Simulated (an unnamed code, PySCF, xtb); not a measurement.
Bonds broken one at a time in the series Al CH3-OH. Gas-phase values, no solvent. One relaxed conformer stands for each flexible species; it need not be the lowest. Strings in code marks are SMILES.

Quantity: homolytic bond dissociation enthalpy at 298 K (no spin–orbit term), in kcal/mol. Enthalpy corrections at 298 K come from GFN2-xTB frequencies (xtb).

Level 1: frozen-core CCSD(T)/cc-pVTZ // r2SCAN-D4/def2-TZVP (unnamed code)
Level 2: PBE-D3(BJ)/def2-TZVP // r2SCAN-D4/def2-TZVP (PySCF)
Level 3: frozen-core MP2/6-31G* // r2SCAN-D4/def2-TZVP (PySCF)
Level 4: HF/6-31G* // r2SCAN-D4/def2-TZVP (PySCF)

| species | level 1 | level 2 | level 3 | level 4 |
|---|---|---|---|---|
| Al–O bond of `[CH3][Al]([CH3])[OH]` (C–Al–O–H torsion 179°), giving `[CH3][Al][CH3]` and `[OH]` | 128.0 | 127.3 | 127.9 | 93.2 |
| C–Al bond of `[CH3][Al]([CH3])[OH]` (C–Al–O–H torsion 179°), giving `[CH3]` and `[CH3][Al][OH]` (C–Al–O–H torsion 180°) | 80.8 | 79.1 | 78.7 | 57.4 |
| C–Al bond of `[CH3][Al]([CH3])[CH3]`, giving `[CH3]` and `[CH3][Al][CH3]` | 80.9 | 79.7 | 78.2 | 56.5 |
